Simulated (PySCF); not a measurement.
**C2H3N (isocyanomethane) at SVWN5/def2-SVPD**

Aim: the vertical ionisation energy of C2H3N (isocyanomethane) at SVWN5/def2-SVPD, from 2 runs. Input form: a Python script.

The results are computed with PySCF 2.14.0.

2 further runs of the same task are left out: 1 that didn't finish, 1 set aside as unsound or not needed.

### Step 1. The structure to begin with

C2H3N: 6 atoms, total charge 0, spin state singlet. As SMILES, `[C-]#[N+]C`. The coordinates come from a GFN2-xTB relaxation.

Bond lengths: C1–N2 1.161 Å, N2–C3 1.396 Å, C3–H4 1.091 Å, C3–H5 1.091 Å, C3–H6 1.091 Å. Angles: C1–N2–C3 179.8°, N2–C3–H4 109.4°, N2–C3–H5 109.5°, N2–C3–H6 109.4°, H4–C3–H5 109.5°, H4–C3–H6 109.5°, H5–C3–H6 109.5°.

### Step 2. The energy at SVWN5/def2-SVPD

Contents of run.py:

```python
# isocyanomethane
from pyscf import gto, dft

mol = gto.Mole()
mol.atom = [
    ('C', (0.795140, -1.710370, 0.877810)),
    ('N', (0.349100, -0.756470, 0.387710)),
    ('C', (-0.182290, 0.392490, -0.201380)),
    ('H', (-1.130340, 0.148150, -0.683830)),
    ('H', (0.517240, 0.775730, -0.946310)),
    ('H', (-0.348860, 1.150470, 0.566000)),
]
mol.max_memory = 1860
mol.spin = 0
mol.charge = 0
mol.basis = 'def2-svpd'
mol.verbose = 3
mol.build()

mf = dft.RKS(mol)
mf.xc = 'svwn'
mf.grids.level = 5
mf.conv_tol = 1e-10
mf.kernel()
if not mf.converged:
    mf = mf.newton().run(mf.mo_coeff, mf.mo_occ)

e_final = mf.e_tot
print('E = %.10f Eh' % e_final)
```

Run with:

```
OMP_NUM_THREADS=1 python run.py
```

The log of the run:

```text
converged SCF energy = -131.444200908461
E = -131.4442009085 Eh
```

Wall time 6.6 s (1 thread of Arm Neoverse V1, shared host); peak memory 0.26 GiB.

### Step 3. The doublet cation, same level

Contents of run.py:

```python
from pyscf import gto, dft

mol = gto.M(
    atom='''
C      1.502597    -3.232131     1.658820
N      0.659703    -1.429521     0.732666
C     -0.344478     0.741699    -0.380553
H     -2.136033     0.279963    -1.292251
H      0.977442     1.465917    -1.788267
H     -0.659250     2.174073     1.069585
''',
    charge=1,
    basis='def2-svpd',
    unit='bohr',
    spin=1,
    verbose=3,
    max_memory=1860,
)

ks = dft.UKS(mol, xc='svwn')
ks.grids.level = 5
ks.conv_tol = 1e-10
ks.kernel()
if not ks.converged:
    ks = ks.newton().run(ks.mo_coeff, ks.mo_occ)

etot = ks.e_tot
print('E = %.10f Eh' % etot)
```

Run with:

```
OMP_NUM_THREADS=1 python run.py
```

The log of the run:

```text
WARN: HOMO -0.560845566872141 >= LUMO -0.56081751369314

converged SCF energy = -131.031952759992  <S^2> = 0.77478422  2S+1 = 2.0246325
E = -131.0319527600 Eh
```

It took 15 s on 1 thread of Arm Neoverse V1, shared host; peak memory 0.26 GiB.

### Step 4. Summary of results

Level: SVWN5/def2-SVPD.

| quantity | value |
| --- | --- |
| singlet C2H3N: total energy | -131.44420 Eh |
| singlet C2H3N: dipole moment | 4.10 D |
| singlet C2H3N: HOMO energy | -6.95 eV |
| singlet C2H3N: LUMO energy | -0.54 eV |
| singlet C2H3N: HOMO–LUMO gap | 6.41 eV |
| doublet cation: total energy | -131.03195 Eh |
| doublet cation: HOMO energy (highest over α and β) | -15.78 eV |
| doublet cation: LUMO energy (lowest over α and β) | -15.18 eV |
| doublet cation: ⟨S²⟩ | 0.775 |
| vertical ionisation energy (to the doublet cation) | 11.218 eV |

The vertical ionisation energy comes to 11.22 eV (259 kcal/mol). The negative HOMO energy of the first species, 6.95 eV, lies 4.27 eV below that difference. Mulliken charges (singlet C2H3N) run from -0.64 on C1 to +0.55 on C3; in a basis this large or diffuse they mean little.
